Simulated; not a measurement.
CH6Si, charge -1, doublet, at the geometry of the source list (a state made from the parent by changing its charge; the spin is typed, not shown lowest) (a gas-phase anion, which may not be bound at this level); MP2/6-31G**.

Input for the program:
Input:
```yaml
crystal:
  periodic: [false, false, false]
  atoms:
    - {symbol: Si, position_ang: [-0.90600000, 0.10350000, -0.02030000]}
    - {symbol: C, position_ang: [0.97630000, -0.11150000, 0.02190000]}
    - {symbol: H, position_ang: [-1.47950000, -0.79850000, -1.02150000]}
    - {symbol: H, position_ang: [-1.23290000, 1.48800000, -0.36840000]}
    - {symbol: H, position_ang: [-1.46450000, -0.21230000, 1.29620000]}
    - {symbol: H, position_ang: [1.25200000, -1.13100000, 0.27800000]}
    - {symbol: H, position_ang: [1.43280000, 0.54590000, 0.75700000]}
    - {symbol: H, position_ang: [1.42180000, 0.11590000, -0.94280000]}
basis:
  gaussian:
    orbitals: 6-31G__.json
total_charge: -1
magnetization: {spin_polarized: true, initial_magnetization: 1}
correlation: {method: mp2, electrons: outside_noble_gas}
accuracy: high
```
The basis file holds 6-31G** in the JSON format of the Basis Set Exchange.

Problem. Write the output that the program gives for this input, abridged.

Solution. 
```
Functional definition: HF
1469 factors; integrals over basis functions are off by at most 3.8e-9 eV
mean field evaluation 1: about -8982.2535 eV, gradient 1.1e1 eV
mean field evaluation 2: about -8982.2969 eV, gradient 1.1e1 eV
mean field evaluation 4: about -8983.4376 eV, gradient 9.6e-1 eV
mean field evaluation 8: about -8983.4617 eV, gradient 8.0e-2 eV
mean field evaluation 16: about -8983.4622 eV, gradient 1.6e-8 eV
mean field evaluation 32: about -8981.1186 eV, gradient 1.2e1 eV
mean field -8983.46219637 eV, -330.1361465070 hartree, gradient 2.2e-8 eV, S^2 0.756705; 6 other end points of the search recorded, 0 dependent functions left out
6 core orbitals not correlated
reference -8983.46219637 eV, -330.1361465070 hartree; 8, 7 occupied and 50, 51 virtual orbitals, 1469 factors
second order -7.15997510 eV of doubles, -0.00000000 eV of singles
Total energy: -8990.62217146 eV, -330.3992707386 hartree
```
